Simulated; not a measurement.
Input (B3LYP-D3(BJ)/def2-TZVP):

Input:
```yaml
crystal:
  periodic: [false, false, false]
  atoms:
    - {symbol: C, position_ang: [0.00678106, -0.01227393, 0.03474781]}
    - {symbol: C, position_ang: [0.00275570, -0.01032798, -1.19126967]}
    - {symbol: H, position_ang: [0.01044615, -0.01404989, 1.15132637]}
basis:
  gaussian:
    orbitals: def2-TZVP
hamiltonian:
  xc: b3lyp
  dispersion: d3bj
total_charge: -1
relax: {f_tol: 0.002, max_steps: 150}
```

Output:

```
Functional definition: B3LYP
integrals: 0.01 GiB planned
404 factors; their error is unknown
mean field: 0.12 GiB planned
mean field evaluation 1: about -2087.1119 eV, gradient 2.1e1 eV
mean field evaluation 2: about -2084.9761 eV, gradient 3.4e1 eV
mean field evaluation 4: about -2088.3560 eV, gradient 1.8e0 eV
mean field evaluation 8: about -2088.3659 eV, gradient 3.9e-2 eV
mean field -2088.36589222 eV, -76.7460309939 hartree, gradient 3.1e-5 eV, S^2 0.000000; 0 other end points of the search recorded, 0 dependent functions left out
the calculation of the forces begins
reference -2088.36605882 eV, -76.7460371164 hartree; 7, 7 occupied and 61, 61 virtual orbitals, 404 factors
relax step   1: F+E_penalty+E_count = -2088.41422868 eV  Δ(F+E_penalty+E_count) = +0.000e0 eV  max|allowed force component| = 2.750e0 eV/Å  Δτ_max = 0.0000 Å  (26 SCF iters, accepted)
these checks for a lower state are left out or cut short: starts, cluster_reference, orbital_swaps, neighbouring_geometries, increment
integrals: 0.01 GiB planned
404 factors; their error is unknown
mean field: 0.12 GiB planned
mean field evaluation 16: about -2088.4004 eV, gradient 2.2e0 eV
mean field -2088.41111333 eV, -76.7476928390 hartree, gradient 2.3e-5 eV, S^2 0.000000; 0 other end points of the search recorded, 0 dependent functions left out
the calculation of the forces begins
reference -2088.41128039 eV, -76.7476989783 hartree; 7, 7 occupied and 61, 61 virtual orbitals, 404 factors
relax step   2: F+E_penalty+E_count = -2088.45950186 eV  Δ(F+E_penalty+E_count) = -4.527e-2 eV  max|allowed force component| = 4.788e-1 eV/Å  Δτ_max = 0.0208 Å  (30 SCF iters, accepted)
these checks for a lower state are left out or cut short: starts, cluster_reference, orbital_swaps, neighbouring_geometries, increment
integrals: 0.01 GiB planned
404 factors; their error is unknown
mean field: 0.12 GiB planned
mean field -2088.41340889 eV, -76.7477771992 hartree, gradient 2.2e-5 eV, S^2 0.000000; 0 other end points of the search recorded, 0 dependent functions left out
the calculation of the forces begins
reference -2088.41357587 eV, -76.7477833355 hartree; 7, 7 occupied and 61, 61 virtual orbitals, 404 factors
relax step   3: F+E_penalty+E_count = -2088.46182412 eV  Δ(F+E_penalty+E_count) = -2.322e-3 eV  max|allowed force component| = 4.150e-2 eV/Å  Δτ_max = 0.0078 Å  (31 SCF iters, accepted)
these checks for a lower state are left out or cut short: starts, cluster_reference, orbital_swaps, neighbouring_geometries, increment
integrals: 0.01 GiB planned
404 factors; their error is unknown
mean field: 0.12 GiB planned
mean field evaluation 32: about -2088.4116 eV, gradient 2.8e-1 eV
mean field -2088.41342622 eV, -76.7477778363 hartree, gradient 2.1e-5 eV, S^2 0.000000; 0 other end points of the search recorded, 0 dependent functions left out
the calculation of the forces begins
reference -2088.41359321 eV, -76.7477839728 hartree; 7, 7 occupied and 61, 61 virtual orbitals, 404 factors
relax step   4: F+E_penalty+E_count = -2088.46183951 eV  Δ(F+E_penalty+E_count) = -1.539e-5 eV  max|allowed force component| = 5.061e-4 eV/Å  Δτ_max = 0.0006 Å  (31 SCF iters, accepted)
integrals: 0.01 GiB planned
404 factors; their error is unknown
mean field: 0.12 GiB planned
mean field -2088.41342622 eV, -76.7477778363 hartree, gradient 2.1e-5 eV, S^2 0.000000; 1 other end points of the search recorded, 0 dependent functions left out
the calculation of the forces begins
reference -2088.41359321 eV, -76.7477839728 hartree; 7, 7 occupied and 61, 61 virtual orbitals, 404 factors
Total energy: -2088.46200649 eV, -76.7495631280 hartree
Atom 0 at     0.006848    -0.012306     0.055007 Å, force     0.000001    -0.000001     0.000377 eV/Å
Atom 1 at     0.002781    -0.010340    -1.183487 Å, force     0.000000    -0.000000     0.000129 eV/Å
Atom 2 at     0.010354    -0.014005     1.123285 Å, force    -0.000002     0.000001    -0.000506 eV/Å
Dipole moment:     0.002277    -0.001102     0.693506 e Å
```
